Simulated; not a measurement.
Saddle point of C₂H₄ClF, singlet (C₂H₄ClF (FCCCl) → C₂H₃F (C=CF) + HCl; bonds formed: Cl1–H8; bonds broken: Cl1–C2, C5–H8), PBE0-D4/def2-TZVP structure:

```json
{"atom": "Cl1", "x (Å)": "-1.4756", "y (Å)": "-1.5830", "z (Å)": "0.6281"}
{"atom": "C2", "x (Å)": "-0.2178", "y (Å)": "0.0892", "z (Å)": "-0.7168"}
{"atom": "H3", "x (Å)": "0.0272", "y (Å)": "-0.7114", "z (Å)": "-1.3993"}
{"atom": "H4", "x (Å)": "-1.1279", "y (Å)": "0.6499", "z (Å)": "-0.8835"}
{"atom": "C5", "x (Å)": "0.6663", "y (Å)": "0.4245", "z (Å)": "0.2963"}
{"atom": "F6", "x (Å)": "0.4460", "y (Å)": "1.5548", "z (Å)": "0.9961"}
{"atom": "H7", "x (Å)": "1.7068", "y (Å)": "0.1154", "z (Å)": "0.2818"}
{"atom": "H8", "x (Å)": "-0.0250", "y (Å)": "-0.5396", "z (Å)": "0.7974"}
```

Energies are electronic, without zero-point energy. Barriers and step energies count from the start structure reached by relaxing down the imaginary mode; all methods use the PBE0-D4 structures, on which another method's saddle can fall below an end. Computed with an electronic-structure code (basis: def2-TZVPP, with def2-QZVPP for the basis limit); correlated methods freeze the cores. B3LYP uses VWN-RPA correlation. Extrapolation: Hartree–Fock as exp(−7.88 √X), correlation as X^−2.97.

```csv
method,barrier (kcal/mol),step energy (kcal/mol)
SPW92,56.49,18.63
PBE-D4,?,14.40
BLYP-D4,56.01,10.53
r2SCAN-D4,60.84,15.34
B97M-V,?,14.18
PBE0-D4,64.56,17.32
B3LYP-D4,62.05,13.23
r2SCAN0-D4,66.15,17.53
BHLYP-D4,69.24,16.28
CAM-B3LYP-D4,66.49,15.15
wB97X-V,69.66,18.01
wB97M-V,?,15.64
B2PLYP,65.62,13.90
PBE-QIDH,70.24,18.64
RPA on PBE,68.00,14.92
HF,75.31,14.99
MP2,71.88,15.86
CCSD,72.52,14.99
CCSD(T),69.73,14.43
```

(1) Fill in the withheld barriers. (An estimate is asked for; the value comes from the calculation.)

No T1 diagnostic of these runs exceeds 0.024.

## Answers

(1) Computed: B97M-V 63.11; wB97M-V 66.98; PBE-D4 57.35 kcal/mol. Each is the energy of the saddle less that of the start structure, by the same method.

For comparison, the barrier by CCSD(T) at an estimated basis limit (MP2 extrapolated from triple and quadruple zeta, plus CCSD(T) − MP2 in triple zeta) is 68.17 kcal/mol.

For scale, one of the runs: CCSD(T)/def2-TZVPP, 191 basis functions, launched by `dft run in.yaml --threads 2 --pin off --events-out ev --progress --plain --max-ram 4352MiB`. Time: 65 s of wall clock on 2 CPU threads of an Arm Neoverse V2; the host was shared. Peak host memory: 2.2 GiB.
